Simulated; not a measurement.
C3H8O2, SMILES `COCCO`, relaxed with RKS PBE0-D4/def2-TZVP in the Gaussian-basis code of the program from a GFN2-xTB geometry. The force threshold is 0.005 eV/Å; the program also tests the step.

Total charge 0; spin multiplicity 1.

Start:

```xyz
13

C    -1.752   -0.925   -0.053
O    -0.516   -0.487    0.446
C     0.302    0.112   -0.538
C     1.586    0.572    0.150
O     1.331    1.558    1.114
H    -2.289   -1.361    0.787
H    -1.619   -1.681   -0.836
H    -2.332   -0.090   -0.466
H    -0.215    0.975   -0.983
H     0.535   -0.608   -1.337
H     2.264    1.016   -0.582
H     2.072   -0.301    0.609
H     0.633    1.219    1.687
```

```csv
step,energy (eV),largest force (eV/Å),largest move (Å)
1,-7329.7860,0.519,0.000
2,-7329.7962,0.213,0.021
3,-7329.7985,0.026,0.019
4,-7329.7987,0.026,0.008
5,-7329.7989,0.017,0.016
6,-7329.7990,0.008,0.009
7,-7329.7990,0.002,0.002
```

End:

```xyz
13

C    -1.741   -0.900   -0.040
O    -0.489   -0.505    0.448
C     0.323    0.086   -0.537
C     1.572    0.580    0.145
O     1.281    1.544    1.128
H    -2.299   -1.333    0.790
H    -1.642   -1.654   -0.834
H    -2.303   -0.046   -0.442
H    -0.207    0.929   -1.007
H     0.576   -0.643   -1.322
H     2.228    1.053   -0.589
H     2.108   -0.277    0.577
H     0.592    1.166    1.684
```

Run time 16 s (2 threads of an AMD EPYC 7R13 on a shared host and a share of an NVIDIA H100 80 GB); peak host memory 0.83 GiB.
